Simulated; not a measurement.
The input, for the program:

```yaml
crystal:
  periodic: [false, false, false]
  atoms:
    - {symbol: Si, position_ang: [0.000000, 0.000000, 0.555774]}
    - {symbol: N, position_ang: [0.000000, 0.000000, -1.292740]}
    - {symbol: H, position_ang: [0.000000, 1.301958, 1.239079]}
    - {symbol: H, position_ang: [0.000000, -1.301958, 1.239079]}
basis:
  gaussian: {orbitals: STO-3G}
magnetization: {spin_polarized: false, initial_magnetization: 1}
correlation: {method: sc_nevpt2, electrons: valence, active_space: {window: {electrons: 7, orbitals: 4}}}
output: {forces: true}
```

```sh
$ dft run in.yaml --threads 1 --pin off --events-out ev --progress --plain --max-ram 2393MiB
```

The program prints:

```
182 factors; integrals over basis functions are off by at most 3.2e-5 eV
mean field evaluation 1: about -9256.2049 eV, gradient 3.0e1 eV
mean field evaluation 2: about -9256.2157 eV, gradient 3.0e1 eV
mean field evaluation 4: about -9260.2507 eV, gradient 1.2e1 eV
mean field evaluation 8: about -9261.0156 eV, gradient 7.6e-1 eV
mean field evaluation 16: about -9250.1793 eV, gradient 2.0e1 eV
mean field evaluation 32: about -9259.7378 eV, gradient 1.7e0 eV
mean field evaluation 64: about -9259.7378 eV, gradient 1.7e0 eV
mean field -9261.01615489 eV, -340.3360663500 hartree, gradient 9.7e-7 eV, S^2 0.750000; 10 other end points of the search recorded, 0 dependent functions left out
reference -9261.01615489 eV, -340.3360663500 hartree; 12, 11 occupied and 4, 5 virtual orbitals, 182 factors
state -9261.01615489 eV, -340.3360663500 hartree
state -9261.01615489 eV, -340.3360663500 hartree; corrected -9263.69029655 eV, -340.4343392434 hartree
state -9259.75881689 eV, -340.2898600306 hartree
state -9259.75881689 eV, -340.2898600306 hartree; corrected -9261.41140513 eV, -340.3505915283 hartree
state -9261.01615489 eV, -340.3360663500 hartree; corrected -9263.69029655 eV, -340.4343392434 hartree
WARN: 3 active orbitals are nearly empty or full. The corrections depend on them more than the energy does, and are more stable in an active space without them
the calculation of the forces begins
Error: an active orbital is full or empty, and SC-NEVPT2 has no forces then: leave it out of the active space
```

The run gave no result to rely on (stopped by an error).

Ran on 1 thread of Arm Neoverse V1, shared host: 0.58 s wall, 0.18 GiB peak host memory.
